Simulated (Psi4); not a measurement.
# C3H5F (allyl fluoride) at B3LYP/6-31G(d) (spherical functions)

What is the vertical singlet–triplet gap of C3H5F (allyl fluoride) at B3LYP/6-31G* (spherical functions)? 

The results are computed with Psi4 1.11.

1 further run of the same task is left out (set aside as unsound or not needed).

### Step 1. The molecule

C3H5F has 9 atoms, charge 0, and is taken as a singlet. As SMILES, `C=CCF`. The shape is that of a PBE0-D4/def2-TZVP optimisation. This is one conformer, not always the lowest.

Bond lengths: C1–C2 1.324 Å, C2–C3 1.486 Å, C3–F4 1.387 Å, C1–H5 1.084 Å, C1–H6 1.086 Å, C2–H7 1.087 Å, C3–H8 1.096 Å, C3–H9 1.094 Å. Some angles: C1–C2–C3 123.6°, C2–C3–F4 110.3°, C1–C2–H7 120.6°, C3–C2–H7 115.9°, C2–C1–H5 121.7°, C2–C1–H6 121.3°, C2–C3–H8 111.1°, C2–C3–H9 111.2°, F4–C3–H8 106.9°, F4–C3–H9 108.2°.

### Step 2. Energy and gradient at B3LYP/6-31G(d) (spherical functions)

File run.py:

```python
import psi4

psi4.set_memory(1600000000)
psi4.set_num_threads(1)
psi4.set_output_file('psi4.out', False)

molecule = psi4.geometry("""
0 1
C
C 1 1.324191
C 2 1.48608 1 123.55492
F 3 1.387265 2 110.3456 1 126.14046
H 1 1.08355 2 121.72294 3 177.89256
H 1 1.085759 5 116.94543 2 179.63325
H 2 1.087109 1 120.55705 5 -0.9041
H 3 1.095791 4 106.90686 2 -120.88558
H 3 1.093755 8 108.98446 4 116.71624
symmetry c1
""")

psi4.set_options({
    'basis': '6-31G*',
    'reference': 'rks',
    'puream': True,
    'e_convergence': 1e-09,
    'd_convergence': 1e-08,
    'scf_type': 'pk',
    'dft_radial_points': 99,
    'dft_spherical_points': 590,
})

e_tot, wfn = psi4.gradient("b3lyp", molecule=molecule, return_wfn=True)
psi4.oeprop(wfn, "MAYER_INDICES", "QUADRUPOLE", "DIPOLE", title="B3LYP")
print('gradient / Eh bohr^-1')
print(e_tot.np.round(6))
print(f'energy = {wfn.energy():.10f} Eh')
```

Launch:

```
$ python run.py
```

psi4.out:

```text
[...]
  Running in c1 symmetry.
[...]
  Nuclear repulsion =  114.580614677986730
[...]
  Multiplicity = 1
[...]
  Nalpha       = 16
  Nbeta        = 16
[...]
    Number of basis functions: 66
[...]
   @RKS iter   1:  -216.92685019774845   -3.76049e-01   9.12181e-03 DIIS/ADIIS
[...]
   @RKS iter  11:  -217.12654399257735   -1.10845e-12   4.36970e-09 DIIS
[...]
    Orbital Energies [Eh]
    ---------------------
    Doubly Occupied:
       1A    -24.658236     2A    -10.251685     3A    -10.189394
       4A    -10.185132     5A     -1.172400     6A     -0.796006
       7A     -0.684716     8A     -0.573937     9A     -0.499197
      10A     -0.480229    11A     -0.465499    12A     -0.427171
      13A     -0.384708    14A     -0.333497    15A     -0.326986
      16A     -0.273989
[...]
  @RKS Final Energy:  -217.12654399257735
   => Energetics <=
    Nuclear Repulsion Energy =            114.5806146779867305
    One-Electron Energy =                -523.3723234181428552
    Two-Electron Energy =                 214.8233277066184996
    DFT Exchange-Correlation Energy =     -23.1581629590397284
    Empirical Dispersion Energy =           0.0000000000000000
    VV10 Nonlocal Energy =                  0.0000000000000000
    Total Energy =                       -217.1265439925773535
[...]
  -Total Gradient:
     Atom            X                  Y                   Z
    ------   -----------------  -----------------  -----------------
       1        0.000235124989    -0.000642004000     0.007923778127
       2        0.000067864178    -0.003305621021    -0.004985517261
       3        0.001372542222     0.003402643220    -0.001721754935
       4       -0.005471399375    -0.000585149262    -0.004916261099
       5       -0.000053405233    -0.001295326280     0.001867224698
       6        0.000035362082     0.001040917761     0.001754641177
       7        0.000019045272    -0.001288749148    -0.001252699369
       8        0.002586422039     0.000849830507    -0.000290058559
       9        0.001205043232     0.001818954747     0.001622372740
[...]
 Multipole Moments:
 ------------------------------------------------------------------------------------
     Multipole            Electronic (a.u.)      Nuclear  (a.u.)        Total (a.u.)
 ------------------------------------------------------------------------------------
 L = 1.  Multiply by 2.5417464519 to convert [e a0] to [Debye]
 Dipole X            :          2.4737648           -2.9708232           -0.4970583
 Dipole Y            :         -1.2454498            1.3094497            0.0639999
 Dipole Z            :          4.2731541           -4.7244044           -0.4512503
 Magnitude           :                                                    0.6743811
 L = 2.  Multiply by 1.3450342976 to convert [e a0^2] to [Debye ang]
 Quadrupole XX       :        -49.3475783           30.5522500          -18.7953283
 Quadrupole XY       :         18.2370897          -17.8251955            0.4118941
[...]
```

Standard output:

```text
gradient / Eh bohr^-1
[[ 2.350e-04 -6.420e-04  7.924e-03]
 [ 6.800e-05 -3.306e-03 -4.986e-03]
 [ 1.373e-03  3.403e-03 -1.722e-03]
 [-5.471e-03 -5.850e-04 -4.916e-03]
 [-5.300e-05 -1.295e-03  1.867e-03]
 [ 3.500e-05  1.041e-03  1.755e-03]
 [ 1.900e-05 -1.289e-03 -1.253e-03]
 [ 2.586e-03  8.500e-04 -2.900e-04]
 [ 1.205e-03  1.819e-03  1.622e-03]]
energy = -217.1265439926 Eh
```

It took 15 s on 1 thread of Intel Xeon Platinum 8375C at 2.90GHz (Ice Lake), shared host; peak memory 1.1 GiB.

### Step 3. The triplet

File calc.dat:

```
memory 1600 mb

molecule {
  0 3
  C     -0.578000     1.122500    -0.608000
  C      0.352500     0.215400    -0.353400
  C      0.200500    -0.852800     0.668500
  F      0.430500    -2.098200     0.102300
  H     -0.422500     1.909200    -1.336700
  H     -1.531700     1.114000    -0.089100
  H      1.299800     0.230700    -0.886500
  H      0.929800    -0.730800     1.477200
  H     -0.806800    -0.852300     1.094700
  units angstrom
  symmetry c1
  no_reorient
  no_com
}

set {
  reference uks
  puream true
  e_convergence 1e-09
  d_convergence 1e-08
  scf_type pk
  dft_radial_points 99
  dft_spherical_points 590
  maxiter 200
}

e, wfn = gradient("b3lyp/6-31G*", return_wfn=True)
oeprop(wfn, "LOWDIN_CHARGES", "MAYER_INDICES", "QUADRUPOLE", title="B3LYP")
```

Launch:

```
$ psi4 -i calc.dat -o calc.out -n 1
```

calc.out, shortened:

```text
[...]
  Running in c1 symmetry.
[...]
  Nuclear repulsion =  114.580608246719862
[...]
  Multiplicity = 3
[...]
  Nalpha       = 17
  Nbeta        = 15
[...]
    Number of basis functions: 66
[...]
   @UKS iter   1:  -216.59001650784481   -3.92156e-02   1.13171e-02 ADIIS/DIIS
[...]
   @UKS iter  14:  -216.96027524898128   -2.52953e-12   6.02870e-09 DIIS
[...]
   @S^2 Observed:                2.006295054E+00
[...]
  @UKS Final Energy:  -216.96027524898128
   => Energetics <=
    Nuclear Repulsion Energy =            114.5806082467198621
    One-Electron Energy =                -523.1588159144760084
    Two-Electron Energy =                 214.8221464765097153
    DFT Exchange-Correlation Energy =     -23.2042140577348519
    Empirical Dispersion Energy =           0.0000000000000000
    VV10 Nonlocal Energy =                  0.0000000000000000
    Total Energy =                       -216.9602752489812758
[...]
  -Total Gradient:
     Atom            X                  Y                   Z
    ------   -----------------  -----------------  -----------------
       1        0.144322504724    -0.144005606309     0.039712313144
       2       -0.143150722590     0.142659891496    -0.043675291442
       3       -0.002230451547    -0.013419410050     0.007324248624
       4       -0.003385220885     0.014543253927     0.003240324034
       5        0.002792028874    -0.001376090933    -0.000240685476
       6        0.001474386830    -0.001815140198     0.002200281291
       7       -0.000429312038     0.002777136353    -0.000187740483
       8       -0.001985930832     0.001575451862    -0.005945351095
       9        0.002592556799    -0.000940543407    -0.002422273107
[...]
 Multipole Moments:
 ------------------------------------------------------------------------------------
[...]
```

Run time: 28 s. Hardware: 1 thread of Intel Xeon Platinum 8375C at 2.90GHz (Ice Lake), shared host; peak memory 1.1 GiB.

### Step 4. What came out

Level: B3LYP/6-31G* (spherical functions).

| quantity | value |
| --- | --- |
| singlet: total energy | -217.12654 Eh |
| singlet: dipole moment | 1.71 D |
| singlet: HOMO energy | -7.46 eV |
| singlet: LUMO energy | 0.11 eV |
| singlet: HOMO–LUMO gap | 7.56 eV |
| singlet: largest force on an atom | 0.409 eV/Å |
| triplet: total energy | -216.96028 Eh |
| triplet: dipole moment | 1.75 D |
| triplet: HOMO energy (highest over α and β) | -2.99 eV |
| triplet: ⟨S²⟩ | 2.006 |
| triplet: largest force on an atom | 10.681 eV/Å |
| vertical energy of the triplet above the singlet | 4.524 eV |

**Reading.** At this shape the triplet lies 4.52 eV (437 kJ/mol) above the singlet. The largest force (singlet) is 0.41 eV/Å: the shape isn't a stationary point for this species at this level.
